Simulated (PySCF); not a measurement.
A run for PySCF: R-MP2/6-31G* on CH4O (SMILES CO) with ghost functions, monomers drawn apart or pushed together.

```python
from pyscf import gto, scf, dft, mp
from pyscf.data.elements import chemcore

mol = gto.M(
    atom='''
    C     0.33690447   -0.27052916   -0.27642208
    O     0.52992809    0.78422274    0.65793276
    H    -0.21442391   -1.10856820    0.16176226
    H     1.32677896   -0.62096859   -0.56477889
    H    -0.18588020    0.07090175   -1.17587299
    H    -0.33089921    1.10811658    0.94282948
    ghost-C    1.33690172    0.38622292    3.66209257
    ghost-Si   -0.38282797   -0.26585274    3.31981959
    ghost-H    1.80513472    0.69245413    2.72633763
    ghost-H    1.95668273   -0.38148323    4.12920321
    ghost-H    1.30226506    1.24623385    4.33344438
    ghost-H   -1.23608906    0.77655932    2.68935063
    ghost-H   -1.05674824   -0.67894430    4.57683881
    ghost-H   -0.35144930   -1.43915742    2.41395947
    ''',
    basis='6-31g*',
    cart=True,
    charge=0, spin=0, verbose=3, max_memory=1800)
mf = scf.RHF(mol)
mf.conv_tol = 1e-8
mf.max_cycle = 100
mf.kernel()
if not mf.converged:
    mf = mf.newton().run(mf.mo_coeff, mf.mo_occ)
pt = mp.MP2(mf, frozen=chemcore(mol)).run()
```

Predict the final total energy.

-115.3511 hartree.
